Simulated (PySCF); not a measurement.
# One shape, several levels: CH5BO (SMILES CBO)

Aim: a comparison of 5 runs (HF/3-21G, PBE0/def2-SVP, BLYP/def2-TZVP, MP2/cc-pVDZ, CCSD/6-31+G*) of CH5BO. 

Program for the calculation: PySCF 2.14.0.

### Step 1. Starting point

CH5BO has 8 atoms, charge 0, and is taken as a singlet. As SMILES, `CBO`. The shape is that of a PBE0-D4/def2-TZVP optimisation. This is one conformer, not always the lowest.

Bond lengths: C1–B2 1.559 Å, B2–O3 1.357 Å, C1–H4 1.092 Å, C1–H5 1.096 Å, C1–H6 1.096 Å, B2–H7 1.207 Å, O3–H8 0.960 Å. Angles: C1–B2–O3 119.4°, C1–B2–H7 121.8°, O3–B2–H7 118.7°, B2–C1–H4 113.4°, B2–C1–H5 110.2°, B2–C1–H6 110.2°, B2–O3–H8 113.1°, H4–C1–H5 108.7°, H4–C1–H6 108.7°, H5–C1–H6 105.3°.

### Step 2. Energy and gradient at HF/3-21G (run 1)

input.py reads:

```python
import pyscf.grad
from pyscf import gto, scf

system = gto.M(
    atom=[
    ('C', (-0.618600, 0.710300, -0.324600)),
    ('B', (0.508800, -0.240100, 0.180200)),
    ('O', (0.240700, -1.558300, 0.355600)),
    ('H', (-1.568300, 0.201200, -0.499400)),
    ('H', (-0.308500, 1.205100, -1.251900)),
    ('H', (-0.780500, 1.520100, 0.395700)),
    ('H', (1.620500, 0.163100, 0.420800)),
    ('H', (0.998200, -2.058400, 0.667700)),
],
    verbose=4,
    max_memory=1860,
    basis='3-21g',
)

mf = scf.RHF(system)
mf.conv_tol = 1e-10
mf.kernel()
if not mf.converged:
    mf = mf.newton().run(mf.mo_coeff, mf.mo_occ)

e_tot = mf.e_tot
print(f'total energy: {e_tot:.8f} hartree')
grad = mf.Gradients().kernel()
dip = mf.dip_moment()
pop, q = mf.mulliken_pop()
```

Command:

```
$ OMP_NUM_THREADS=1 python input.py
```

Log:

```text
PySCF version 2.14.0

[... 60 lines left out ...]
converged SCF energy = -139.604203733438
total energy: -139.60420373 hartree
[... 11 lines left out ...]
Dipole moment(X, Y, Z, Debye):  1.40104, -0.27438,  0.45344
[... 46 lines left out ...]
charge of    7H =      0.40550
```

Run time: 0.8 s. Hardware: 1 thread of Arm Neoverse V2, shared host; peak memory 0.12 GiB.

### Step 3. Energy and gradient at PBE0/def2-SVP (run 2)

run.py reads:

```python
from pyscf import gto, dft

system = gto.M(
    atom='''
C       -0.618600       0.710300      -0.324600
B        0.508800      -0.240100       0.180200
O        0.240700      -1.558300       0.355600
H       -1.568300       0.201200      -0.499400
H       -0.308500       1.205100      -1.251900
H       -0.780500       1.520100       0.395700
H        1.620500       0.163100       0.420800
H        0.998200      -2.058400       0.667700
''',
    spin=0,
    max_memory=1860,
    verbose=4,
    charge=0,
    basis='def2-svp',
)

ks = dft.RKS(system, xc='pbe0')
ks.conv_tol = 1e-10
ks.grids.level = 5
ks.kernel()
if not ks.converged:
    ks = ks.newton().run(ks.mo_coeff, ks.mo_occ)

etot = ks.e_tot
print(f'total energy: {etot:.8f} hartree')
grad = ks.nuc_grad_method().kernel()
dip = ks.dip_moment()
pop, q = ks.mulliken_pop()
```

Command:

```
$ OMP_NUM_THREADS=1 python run.py
```

Log:

```text
PySCF version 2.14.0

[... 73 lines left out ...]
converged SCF energy = -140.965824291378
total energy: -140.96582429 hartree
[... 12 lines left out ...]
Dipole moment(X, Y, Z, Debye):  0.94827, -0.41891,  0.35139
[... 76 lines left out ...]
charge of    7H =      0.18767
```

It took 14 s on 1 thread of Arm Neoverse V2, shared host; peak memory 0.68 GiB.

Runs 3 to 4 aren't shown in full; the table further down has their settings and results.

### Step 4. A single-point energy at CCSD/6-31+G(d) (spherical functions) (run 5)

calc.py reads:

```python
from pyscf import gto, cc

mol = gto.M(
    atom=[
    ('C', (-0.618600, 0.710300, -0.324600)),
    ('B', (0.508800, -0.240100, 0.180200)),
    ('O', (0.240700, -1.558300, 0.355600)),
    ('H', (-1.568300, 0.201200, -0.499400)),
    ('H', (-0.308500, 1.205100, -1.251900)),
    ('H', (-0.780500, 1.520100, 0.395700)),
    ('H', (1.620500, 0.163100, 0.420800)),
    ('H', (0.998200, -2.058400, 0.667700)),
],
    max_memory=1860,
    verbose=4,
    basis='6-31+g*',
    spin=0,
)

hf = mol.RHF()
hf.conv_tol = 1e-10
hf.kernel()
if not hf.converged:
    hf = hf.newton().run(hf.mo_coeff, hf.mo_occ)

mycc = cc.CCSD(hf, frozen=3)
mycc.kernel()
e_final = mycc.e_tot
print('E(%s) = %.9f' % ('CCSD', e_final))
hf.analyze()
```

Command:

```
$ OMP_NUM_THREADS=1 python calc.py
```

Log:

```text
PySCF version 2.14.0

[... 95 lines left out ...]
Two-electron Coulomb Energy =          134.663587048993776
[... 14 lines left out ...]
MO #12  energy= -0.450607640728471 occ= 2
[... 12 lines left out ...]
MO #25  energy= 0.341790748259845  occ= 0
[... 12 lines left out ...]
MO #38  energy= 0.986555465338498  occ= 0
[... 12 lines left out ...]
MO #51  energy= 1.8451780871686    occ= 0
[... 12 lines left out ...]
MO #64  energy= 3.25454928464779   occ= 0
[... 75 lines left out ...]
Dipole moment(X, Y, Z, Debye):  1.27783, -0.09540,  0.38389
```

It took 4.2 s on 1 thread of Arm Neoverse V2, shared host; peak memory 0.22 GiB.

### Step 5. All runs side by side

| run | level | integration grid | frozen core orbitals | energy (Eh) | dipole moment (D) of the reference | HOMO energy (eV) | LUMO energy (eV) | wall time |
| --- | --- | --- | --- | --- | --- | --- | --- | --- |
| 1 | HF/3-21G | – | – | -139.604204 | 1.50 | -12.03 | 4.58 | 0.8 s |
| 2 | PBE0/def2-SVP | 5 | – | -140.965824 | 1.09 | -8.45 | 0.46 | 14 s |
| 3 | BLYP/def2-TZVP | 5 | – | -141.243422 | 1.05 | -7.04 | -0.68 | 37 s |
| 4 | MP2/cc-pVDZ | – | 3 | -140.811199 | 1.18 | -12.11 | 4.22 | 3.9 s |
| 5 | CCSD/6-31+G* (spherical functions) | – | 3 | -140.796572 | 1.34 | -12.26 | 1.55 | 4.2 s |

### Step 6. What came out

| quantity | value |
| --- | --- |
| run 5: total energy | -140.79657 Eh |
| run 5: dipole moment (Hartree–Fock density) | 1.34 D |
| run 5: HOMO energy (Hartree–Fock orbitals) | -12.26 eV |
| run 5: LUMO energy (Hartree–Fock orbitals) | 1.55 eV |
| run 5: HOMO–LUMO gap (Hartree–Fock orbitals) | 13.81 eV |
| run 5: correlation energy (3 core orbitals frozen) | -419.4 mEh |
| run 5: T1 diagnostic | 0.014 |

Over runs 1, 2, 3 the dipole moment (its size) runs from 1.05 D (BLYP/def2-TZVP) to 1.50 D (HF/3-21G). The two ends differ in method and basis. Over runs 1, 2, 3 the HOMO–LUMO gap runs from 6.36 eV (BLYP/def2-TZVP) to 16.61 eV (HF/3-21G). Totals of different functionals can't be ranked against each other. All runs together took 60 s, the longest 37 s.
